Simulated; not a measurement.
We consider rock-salt EuN, described by r²SCAN-D4 (plane waves, PAW).

The input as run:

Input:
```yaml
crystal:
  lattice:
    - [0.0, 2.5458844983, 2.5458844983]
    - [2.5458844983, 0.0, 2.5458844983]
    - [2.5458844983, 2.5458844983, 0.0]
  atoms:
    - { symbol: Eu, position: [0.0, 0.0, 0.0], spin: 7.0 }
    - { symbol: N, position: [0.5, 0.5, 0.5], spin: 0.0 }
basis:
  ecutwfc: 560
  ecutrho_ratio: 4
  xc_grid: 3
kpoints:
  mp_grid: { grid: [12, 12, 12] }
hamiltonian:
  xc: r2scan
  dispersion: d4
  pseudopotentials: { kind: paw }
scf:
  occupations: { method: fermi_dirac, width: 0.01 }
  convergence: { dr2_threshold: 0.0000000002 }
output:
  forces: true
  stress: true
  eigenvalues: true
magnetization:
  spin_polarized: true
```

Problem. How many irreducible k-points does the finally reported state rest on, how many plane waves at Γ does the program set up, and what pressure does the run end with?

Solution. 72 irreducible k-points, since the reported free energy is that of SCF 1 (SCF 2, with fewer symmetry operations, had 163); 965 plane waves at Γ; P = -4.55 GPa, so the cell is stretched on average and its volume would shrink at this level.

From the output:

```
Crystal: 2 atoms, lattice volume = 33.002 Å³
Basis set: ecut = 560 eV, 965 PW (Γ), exchange–correlation on 90×90×90 points (27 copies of the dense FFT grid, shifted against one another)
Bands: 19, of which v1, the nominal top of the filled ones, is band 11 counted from 1 (10 counted from 0)
Symmetry: 48 space group operations
Space group: Fm-3m (ITA 225), of the structure as read, at distance tolerance 3.2e-5 Å
k-points: 72 of 1728
Initial density: superposition of atomic densities (chi_scale 0.1, normalization cell)
Functional: x = r2scan, c = r2scan; τ floored in thin density (d = 2e-4 eV/Å³)
spin=Collinear: Kerker preconditioning applied to the charge; magnetization (m = ρ↑ − ρ↓) channel mixes plain (no charge-response kernel on spin).
SCF 1 converged in 21 iterations: F = -9167.415552 eV  dr2 = 2.67e-11
Crystal: 2 atoms, lattice volume = 33.002 Å³
Symmetry: 16 space group operations
k-points: 163 of 1728
Initial density: read from a saved state, or passed on in memory by an earlier SCF of this step, an earlier step, the calling program or the single point that …
spin=Collinear: Kerker preconditioning applied to the charge; magnetization (m = ρ↑ − ρ↓) channel mixes plain (no charge-response kernel on spin).
SCF 2 converged in 7 iterations: F = -9167.415666 eV  dr2 = 1.44e-12
SCF converged after 21 iterations
Magnetization: 6.0000 μB (14.0000 up, 8.0000 down)
Free energy (F): -9167.415552 eV
Internal energy: -9167.414674 eV  (E = F + TS)
E sigma→0 (E₀):  -9167.415113 eV
Fermi energy:    12.707126 eV
--- Forces (eV/Å), atoms counted from 1 ---
  atom   1  Eu    -0.00000000     0.00000000     0.00000000
  atom   2  N      0.00000000    -0.00000000    -0.00000000
--- Stress (GPa, compression-positive) ---
       -4.550091       0.000000      -0.000000
        0.000000      -4.550091       0.000000
       -0.000000      -0.000000      -4.550091
  P = ⅓ Tr σ = -4.5501 GPa (-45.501 kbar)
```

The cell is one volume of an energy–volume scan, off the minimum.

The PAW data were made under PBE.

The run is spin-polarised with parallel starting moments, which need not be the measured order.

Note: the magnetic order was assumed, not searched for or taken from measurement. Note: the 4f shell is treated without U or exact exchange, so its levels and filling can be wrong.
